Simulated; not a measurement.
System: C$_{2}$F$_{2}$N, net charge 0, doublet state. SMILES: C([C](F)F)#N
Geometry from a B3LYP-D3(BJ)/def2-TZVP optimisation:
```
C
F 1 1.3140
F 1 1.3140 2 113.39
C 1 1.3797 2 121.95 3 161.65
N 4 1.1633 3 152.19 1 171.41
```
Charge 0, spin multiplicity 2.

Wanted: atomisation energy, in kcal/mol. Conventions: dispersion terms only where a functional's name holds one; atomisation electronic, to ground-state atoms; UHF or UKS for open shells; LANL2DZ all-electron up to Ne; six Cartesian d functions in 6-31G* and its kin unless marked 5d; non-relativistic; 6-311+G** with 5d; spin-orbit terms left out. Ab initio and DFT rows: single points at B3LYP-D3(BJ) geometries.

| level | program | atomisation energy (kcal/mol) |
|---|---|---|
| B3LYP/STO-3G | unnamed code | 524.0 |
| B3LYP/3-21G | unnamed code | 499.0 |
| B3LYP/LANL2DZ | unnamed code | 451.3 |
| B3LYP/6-31G | unnamed code | 473.7 |
| B3LYP/6-31G* | unnamed code | 524.7 |
| B3LYP/6-31+G* | unnamed code | 510.8 |
| B3LYP/def2-SVP | unnamed code | 534.4 |
| B3LYP/cc-pVDZ | unnamed code | 515.9 |
| B3LYP/6-311+G** | unnamed code | 512.4 |
| B3LYP/def2-TZVPD | unnamed code | 521.9 |

No value to compare with is used here. The 9 habitual levels span 451.3 (B3LYP/LANL2DZ) to 534.4 kcal/mol (B3LYP/def2-SVP); B3LYP/def2-TZVPD gives 521.9.

The sets are all those run for this method; runs whose electronic state is in doubt are left out.
